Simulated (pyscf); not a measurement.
HC≡C–Cl (SMILES C#CCl) + HCl (SMILES Cl) → HC≡CH (SMILES C#C) + Cl–Cl (SMILES ClCl) (four-centre exchange; singlet surface; C–Cl, Cl–H broken, C–H, Cl–Cl formed). Optimised with ωB97X-D3(BJ)/def2-SVP in PySCF. Correlated levels are frozen-core, on RHF or UHF. ΔMP2 is the change of the MP2 total energy from the triple- to the quadruple-zeta basis. Energies in kJ/mol from the separated reactants.

```csv
level,barrier,reaction energy
ωB97X-D3(BJ)/def2-TZVP,…,+91.1
B3LYP-D3(BJ)/def2-TZVP,270.2,+84.5
M06-2X/def2-TZVP,325.1,+89.7
ωB97M-D3(BJ)/def2-TZVP,327.4,+87.6
HF/def2-TZVP,400.8,+90.5
MP2/def2-QZVPP,358.6,+103.4
CCSD(T)/def2-TZVPP + ΔMP2(QZVPP),…,…
```

Question: Some entries are withheld; supply them.

Answer: 
- ωB97X-D3(BJ)/def2-TZVP, barrier: 330.4
- CCSD(T)/def2-TZVPP + ΔMP2(QZVPP), barrier: 276.6
- CCSD(T)/def2-TZVPP + ΔMP2(QZVPP), reaction energy: +90.2

One saddle was located; it need not be the lowest between these sides. A restricted solution here is unstable towards spin polarisation, so biradical character is likely and single-reference numbers are less safe. The CCSD(T) − MP2 part came from the unnamed code, without density fitting, on the same reference. The largest closed-shell T1 diagnostic is 0.078, which may signal static correlation.
